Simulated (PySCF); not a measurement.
Gas-phase reaction: 3 (CH3)2SiF2 → 2 CH3SiF3 + 2 H + CH3SiH3 + C3H4 (propyne)

Computed with PySCF (xtb for GFN2) and rigid-rotor harmonic-oscillator thermochemistry at 1 bar. † marks an energy on the PBE0/def2-TZVP geometry and frequencies; other levels use their own. CCSD(T) freezes the core. 6-31G* has spherical d functions here. Open shells (unrestricted): H (multiplicity 2); the rest are closed-shell singlets. GFN2 has no spin-polarisation term. B3LYP is the form with VWN-RPA correlation. CCSD(T) isn't extrapolated to the basis-set limit. The harmonic model lacks anharmonicity and excited electronic states, which grow with temperature; levels with a mode under 35 cm⁻¹ are left out. Internal rotation in (CH3)2SiF2, CH3SiF3, CH3SiH3 is treated as a harmonic vibration of one conformer, which makes the entropy rough.

ΔH° and ΔS° at 298 K: B3LYP/6-31G* 823 kJ, 351 J/K; BLYP/def2-TZVP† 762 kJ, 348 J/K; CCSD(T)/def2-SVP† 776 kJ, 348 J/K; GFN2-xTB 729 kJ, 333 J/K.

Question: With the heat capacities included, give log10 K (1 bar) at 500, 1000, 1800, 2000, 2500 K from B3LYP/6-31G*, BLYP/def2-TZVP†, CCSD(T)/def2-SVP†, GFN2-xTB.

Answer: 
```tsv
T (K)	B3LYP/6-31G*	BLYP/def2-TZVP†	CCSD(T)/def2-SVP†	GFN2-xTB
500	-67.5	-61.4	-62.8	-58.7
1000	-24.3	-21.4	-22.1	-20.2
1800	-5.1	-3.6	-4.0	-3.1
2000	-2.7	-1.4	-1.7	-1.0
2500	1.6	2.5	2.3	2.8
```
